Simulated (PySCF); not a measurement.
# C3H8S2 (1,3-propanedithiol): levels of theory compared

We compute a comparison of 6 runs (HF/3-21G, HF/def2-SVP, HF/def2-TZVP, B3LYP/6-31G*, PBE0/def2-SVP) of C3H8S2 (1,3-propanedithiol). 

Program for the calculation: PySCF 2.14.0.

## (1) The structure to begin with

C3H8S2 has 13 atoms, charge 0, and is taken as a singlet. SMILES: `SCCCS`. The coordinates come from a PBE0-D4/def2-TZVP relaxation. This is one conformer, not always the lowest.

Bond lengths: S1–C2 1.815 Å, C2–C3 1.520 Å, C3–C4 1.516 Å, C4–S5 1.810 Å, S1–H6 1.343 Å, C2–H7 1.094 Å, C2–H8 1.091 Å, C3–H9 1.095 Å, C3–H10 1.095 Å, C4–H11 1.091 Å, C4–H12 1.094 Å, S5–H13 1.343 Å. Some angles: S1–C2–C3 115.0°, C2–C3–C4 113.3°, C3–C4–S5 113.9°, S1–C2–H7 104.3°, S1–C2–H8 108.8°, C3–C2–H7 110.6°, C3–C2–H8 110.8°, C2–S1–H6 96.6°, C2–C3–H9 109.4°, C2–C3–H10 108.8°.

## (2) Energy and gradient at HF/3-21G (run 1)

run.py reads:

```python
from pyscf import gto, scf

mol = gto.Mole()
mol.atom = '''
S   -2.240540  -0.355710   0.793120
C   -0.505400  -0.788640   1.100970
C    0.510650   0.062170   0.355950
C    0.431780  -0.091450  -1.150470
S    1.650560   0.895640  -2.053660
H   -2.201720   0.856910   1.368800
H   -0.429050  -1.835970   0.794960
H   -0.321290  -0.759290   2.175920
H    0.371740   1.114420   0.625590
H    1.515990  -0.211660   0.692950
H   -0.569640   0.138810  -1.515720
H    0.648840  -1.124000  -1.439130
H    1.138070   2.098780  -1.749310
'''
mol.max_memory = 1860
mol.verbose = 3
mol.charge = 0
mol.basis = '3-21g'
mol.build()

mf = scf.RHF(mol)
mf.conv_tol = 1e-10
mf.kernel()
if not mf.converged:
    mf = mf.newton().run(mf.mo_coeff, mf.mo_occ)

e_tot = mf.e_tot
print('Final energy', e_tot)
grad = mf.nuc_grad_method().kernel()
mf.analyze()
```

Launch:

```console
$ OMP_NUM_THREADS=1 python run.py
```

Output:

```text
converged SCF energy = -908.715003282847
[... 15 lines left out ...]
MO #6   energy= -8.91335993286019  occ= 2
[... 8 lines left out ...]
MO #15  energy= -1.05525207951684  occ= 2
[... 8 lines left out ...]
MO #24  energy= -0.517519993443081 occ= 2
[... 8 lines left out ...]
MO #33  energy= 0.232783962914617  occ= 0
[... 8 lines left out ...]
MO #42  energy= 0.691849959462346  occ= 0
[... 8 lines left out ...]
MO #51  energy= 0.96614773844967   occ= 0
[... 8 lines left out ...]
MO #60  energy= 1.32124439271521   occ= 0
[... 8 lines left out ...]
MO #69  energy= 2.43215634684023   occ= 0
[... 14 lines left out ...]
Dipole moment(X, Y, Z, Debye):  0.16227,  0.57576,  1.98207
```

It took 2.7 s on 1 thread of Arm Neoverse V2, shared host; peak memory 0.14 GiB.

## (3) Energy and forces at HF/def2-SVP (run 2)

geometry.xyz reads:

```xyz
13
C3H8S2
S     -2.240540    -0.355710     0.793120
C     -0.505400    -0.788640     1.100970
C      0.510650     0.062170     0.355950
C      0.431780    -0.091450    -1.150470
S      1.650560     0.895640    -2.053660
H     -2.201720     0.856910     1.368800
H     -0.429050    -1.835970     0.794960
H     -0.321290    -0.759290     2.175920
H      0.371740     1.114420     0.625590
H      1.515990    -0.211660     0.692950
H     -0.569640     0.138810    -1.515720
H      0.648840    -1.124000    -1.439130
H      1.138070     2.098780    -1.749310
```

input.py reads:

```python
from pyscf import gto, scf

mol = gto.Mole()
mol.atom = 'geometry.xyz'
mol.max_memory = 1860
mol.verbose = 3
mol.basis = 'def2-svp'
mol.build()

mf = scf.RHF(mol)
mf.conv_tol = 1e-10
mf.kernel()
if not mf.converged:
    mf = mf.newton().run(mf.mo_coeff, mf.mo_occ)

e_final = mf.e_tot
print('Final energy', e_final)
grad = mf.nuc_grad_method().kernel()
mf.analyze()
```

Launch:

```console
$ OMP_NUM_THREADS=1 python input.py
```

Output:

```text
converged SCF energy = -912.98168890734
[... 15 lines left out ...]
MO #6   energy= -8.95180467119557  occ= 2
[... 13 lines left out ...]
MO #20  energy= -0.632459785646035 occ= 2
[... 13 lines left out ...]
MO #34  energy= 0.22924541743571   occ= 0
[... 13 lines left out ...]
MO #48  energy= 0.637175357392898  occ= 0
[... 13 lines left out ...]
MO #62  energy= 0.934835317726508  occ= 0
[... 13 lines left out ...]
MO #76  energy= 1.32980417268436   occ= 0
[... 13 lines left out ...]
MO #90  energy= 2.01357864614187   occ= 0
[... 13 lines left out ...]
MO #104 energy= 2.52687105028438   occ= 0
[... 13 lines left out ...]
MO #118 energy= 3.41299041649878   occ= 0
[... 14 lines left out ...]
Dipole moment(X, Y, Z, Debye):  0.07875,  0.38951,  1.64488
```

Wall time 12 s (1 thread of Arm Neoverse V2, shared host); peak memory 0.3 GiB.

Runs 3 to 5 aren't shown in full; the table further down has their settings and results.

## (4) Energy and gradient at PBE0/def2-SVP (run 6)

job.py reads:

```python
# 1,3-propanedithiol
from pyscf import gto, dft

molecule = gto.M(
    atom='''
S     -4.234007    -0.672194     1.498780
C     -0.955068    -1.490314     2.080532
C      0.964989     0.117484     0.672648
C      0.815946    -0.172815    -2.174073
S      3.119106     1.692514    -3.880855
H     -4.160648     1.619325     2.586657
H     -0.810787    -3.469480     1.502257
H     -0.607150    -1.434850     4.111893
H      0.702487     2.105949     1.182194
H      2.864806    -0.399979     1.309486
H     -1.076464     0.262313    -2.864296
H      1.226130    -2.124052    -2.719562
H      2.150641     3.966119    -3.305717
''',
    unit='bohr',
    charge=0,
    max_memory=1860,
    basis='def2-svp',
    verbose=3,
)

calc0 = dft.RKS(molecule)
calc0.xc = 'pbe0'
calc0.grids.level = 5
calc0.conv_tol = 1e-10
calc0.kernel()
if not calc0.converged:
    calc0 = calc0.newton().run(calc0.mo_coeff, calc0.mo_occ)

e_tot = calc0.e_tot
print('E = %.10f Eh' % e_tot)
grad = calc0.nuc_grad_method().kernel()
calc0.analyze()
```

Launch:

```console
$ OMP_NUM_THREADS=1 python job.py
```

Output:

```text
converged SCF energy = -914.754785443213
[... 15 lines left out ...]
MO #6   energy= -8.0014302157737   occ= 2
[... 13 lines left out ...]
MO #20  energy= -0.482063145314429 occ= 2
[... 13 lines left out ...]
MO #34  energy= 0.0976990028125013 occ= 0
[... 13 lines left out ...]
MO #48  energy= 0.458266459216847  occ= 0
[... 13 lines left out ...]
MO #62  energy= 0.708057219942638  occ= 0
[... 13 lines left out ...]
MO #76  energy= 1.07360310752698   occ= 0
[... 13 lines left out ...]
MO #90  energy= 1.74652321441581   occ= 0
[... 13 lines left out ...]
MO #104 energy= 2.23128317062165   occ= 0
[... 13 lines left out ...]
MO #118 energy= 3.0757287880168    occ= 0
[... 14 lines left out ...]
Dipole moment(X, Y, Z, Debye):  0.04309,  0.43191,  1.59784
```

It took 65 s on 1 thread of Arm Neoverse V2, shared host; peak memory 1.2 GiB.

## (5) Overview of the runs

```
run                               level  integration grid  Cartesian functions  energy (Eh)  dipole moment (D)  HOMO energy (eV)  LUMO energy (eV)  wall time
  1                            HF/3-21G                 –                   no  -908.715003               2.07             -9.68              4.92      2.7 s
  2                         HF/def2-SVP                 –                   no  -912.981689               1.69             -9.44              4.10       12 s
  3                        HF/def2-TZVP                 –                   no  -913.386006               1.64             -9.50              3.22    2.7 min
  4  B3LYP/6-31G* (spherical functions)                 5                   no  -915.500727               1.72             -6.30              0.59       50 s
  5  B3LYP/6-31G* (Cartesian functions)                 5                  yes  -915.508537               1.72             -6.30              0.59       52 s
  6                       PBE0/def2-SVP                 5                   no  -914.754785               1.66             -6.50              0.80       65 s
```

## (6) Outcome

| quantity | value |
| --- | --- |
| run 6: total energy | -914.75479 Eh |
| run 6: dipole moment | 1.66 D |
| run 6: HOMO energy | -6.50 eV |
| run 6: LUMO energy | 0.80 eV |
| run 6: HOMO–LUMO gap | 7.30 eV |
| run 6: largest force on an atom | 0.336 eV/Å |

**Reading.** The dipole moment (its size) runs from 1.64 D (HF/def2-TZVP) to 2.07 D (HF/3-21G). The HOMO–LUMO gap runs from 6.89 eV (B3LYP/6-31G*) to 14.60 eV (HF/3-21G). The two ends differ in method and basis. Totals of different functionals can't be ranked against each other. All runs together took 5.7 min, the longest 2.7 min.
